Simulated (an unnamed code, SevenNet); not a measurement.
For SrMoO₄ (I4₁/a, No. 88), the machine-learned potential SevenNet-0 (trained on PBE and PBE+U data) gives:

```
Property                           Value
------------------------------  --------
equilibrium lattice constant a   5.482 Å
lattice parameter c             12.224 Å
```

What does r²SCAN (unnamed code, PAW) give for the same quantities?


- lattice constant a: 5.411 Å (falls by 1.3 %)
- lattice parameter c: 11.986 Å (decreases by 1.9 %)

Changes are worked out from the printed values.

Unless a cell is named, each level is at its own relaxed cell (SevenNet-0 15.31, r²SCAN 14.62 Å³/atom).

The unnamed code's density-functional and Hartree–Fock values are scalar-relativistic unless marked +SOC, with PAW data made under PBE.
